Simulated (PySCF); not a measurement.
# FCI/STO-6G run of PHF2 (difluorophosphine)

Aim: the vertical singlet–triplet gap of PHF2 (difluorophosphine) at FCI/STO-6G, from 2 runs. Input form: a Python script.

The results are computed with PySCF 2.14.0.

12 further runs of the same task are left out: 6 that didn't finish, 6 set aside as unsound or not needed.

**1. The molecule**

PHF2: 4 atoms, total charge 0, spin state singlet. SMILES: `FPF`. The shape is that of a GFN2-xTB optimisation.

Bond lengths: F1–P2 1.617 Å, P2–F3 1.617 Å, P2–H4 1.418 Å. Angles: F1–P2–F3 94.7°, F1–P2–H4 92.6°, F3–P2–H4 92.6°.

**2. The energy at FCI/STO-6G**

run.py

```python
# difluorophosphine
from pyscf import gto, scf, mcscf
from pyscf import fci

mol = gto.M(
    atom='F 1.200700 0.603880 -0.244050; P -0.020800 -0.433020 -0.460000; F -1.177160 0.665480 -0.195640; H -0.002740 -0.836340 0.899690',
    verbose=3,
    charge=0,
    basis='sto-6g',
    max_memory=1860,
)

hf = scf.RHF(mol)
hf.conv_tol = 1e-10
hf.kernel()
if not hf.converged:
    hf = hf.newton().run(hf.mo_coeff, hf.mo_occ)

cas = mcscf.CASCI(hf, hf.mo_coeff.shape[-1] - 7, (mol.nelec[0] - 7, mol.nelec[1] - 7))  # full CI above the frozen core
cas.fcisolver = fci.direct_spin0.FCI(mol)  # even spin states alone
cas.kernel()
print('<S^2> = %.4f' % cas.fcisolver.spin_square(cas.ci, cas.ncas, cas.nelecas)[0])
e_tot = cas.e_tot
print(f'total energy: {e_tot:.8f} hartree')
```

On the command line:

```console
OMP_NUM_THREADS=1 python run.py
```

The program printed:

```text
converged SCF energy = -538.028027775634
CASCI E = -538.118621781405  E(CI) = -92.9381124282173  S^2 = 0.0000000
<S^2> = 0.0000
total energy: -538.11862178 hartree
```

Run time: 2 s. Hardware: 1 thread of Arm Neoverse V2, shared host; peak memory 0.13 GiB.

**3. The triplet at the same level**

run.py

```python
from pyscf import gto, scf, mcscf

molecule = gto.M(
    atom=[
    ('F', (1.200700, 0.603880, -0.244050)),
    ('P', (-0.020800, -0.433020, -0.460000)),
    ('F', (-1.177160, 0.665480, -0.195640)),
    ('H', (-0.002740, -0.836340, 0.899690)),
],
    max_memory=1860,
    verbose=3,
    spin=2,
    charge=0,
    basis='sto-6g',
)

mf = scf.ROHF(molecule)
mf.conv_tol = 1e-10
mf.kernel()
if not mf.converged:
    mf = mf.newton().run(mf.mo_coeff, mf.mo_occ)

cas = mcscf.CASCI(mf, mf.mo_coeff.shape[-1] - 7, (molecule.nelec[0] - 7, molecule.nelec[1] - 7))  # full CI above the frozen core
cas.fix_spin_(ss=2.0)
cas.kernel()
e_final = cas.e_tot
print('E = %.10f Eh' % e_final)
```

On the command line:

```console
OMP_NUM_THREADS=1 python run.py
```

The program printed:

```text
converged SCF energy = -537.739260718307
CASCI E = -537.844708050677  E(CI) = -92.6659952346776  S^2 = 2.0000000
E = -537.8447080507 Eh
```

Wall time 3.3 s (1 thread of Arm Neoverse V2, shared host); peak memory 0.13 GiB.

**4. What came out**

At FCI/STO-6G, 7 core orbitals frozen:

```
                                            quantity          value
                               singlet: total energy  -538.11862 Eh
       singlet: dipole moment (Hartree–Fock density)         1.45 D
        singlet: HOMO energy (Hartree–Fock orbitals)       -8.45 eV
        singlet: LUMO energy (Hartree–Fock orbitals)       10.78 eV
      singlet: HOMO–LUMO gap (Hartree–Fock orbitals)       19.23 eV
singlet: correlation energy (7 core orbitals frozen)      -90.6 mEh
                               triplet: total energy  -537.84471 Eh
       triplet: dipole moment (Hartree–Fock density)         1.87 D
triplet: correlation energy (7 core orbitals frozen)     -105.4 mEh
    vertical energy of the triplet above the singlet       7.454 eV
```

What this shows: At this shape the triplet lies 7.45 eV (172 kcal/mol) above the singlet. In a minimal basis such a difference can be off by several eV, whatever the method.
